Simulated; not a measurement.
The input, for the program:

```yaml
crystal:
  periodic: [false, false, false]
  atoms:
    - {symbol: Cl, position_ang: [-0.027482, 0.220288, 1.677677]}
    - {symbol: O, position_ang: [-0.028315, 0.839221, -1.583456]}
    - {symbol: Ge, position_ang: [0.019649, -0.292358, -0.470049]}
basis:
  gaussian: {orbitals: cc-pVDZ}
magnetization: {spin_polarized: true, initial_magnetization: 1}
correlation: {method: mp2, electrons: valence}
accuracy: high
```

```sh
$ dft run in.yaml --threads 1 --pin off --events-out ev --progress --plain --max-ram 2393MiB
```

Output:

```
1197 factors; integrals over basis functions are off by at most 4.4e-9 eV
mean field evaluation 1: about -71008.1808 eV, gradient 3.2e1 eV
mean field evaluation 2: about -71008.1962 eV, gradient 3.2e1 eV
mean field evaluation 4: about -71012.9098 eV, gradient 2.7e0 eV
mean field evaluation 8: about -71013.0616 eV, gradient 5.0e-1 eV
mean field evaluation 16: about -71013.1580 eV, gradient 3.5e-4 eV
mean field evaluation 32: about -71012.0757 eV, gradient 2.0e-8 eV
mean field evaluation 64: about -71013.1572 eV, gradient 1.4e-1 eV
mean field evaluation 96: about -71012.6958 eV, gradient 8.9e-1 eV
mean field evaluation 128: about -71013.1580 eV, gradient 2.6e-4 eV
mean field -71013.15802531 eV, -2609.6854229827 hartree, gradient 2.9e-8 eV, S^2 0.810837; 11 other end points of the search recorded, 0 dependent functions left out
15 core orbitals not correlated: weight in the atoms' cores, before any rotation towards them, 1.000 or more for the frozen orbitals, at most 0.000 for the correlated occupied ones
reference -71013.15802531 eV, -2609.6854229827 hartree; 14, 13 occupied and 30, 31 virtual orbitals, 1197 factors
second order -10.59468189 eV of doubles, -0.00000000 eV of singles
Total energy: -71023.75270720 eV, -2610.0747703608 hartree
```

Ran on 1 thread of Arm Neoverse V1, shared host: 8.5 s wall, 0.19 GiB peak host memory.
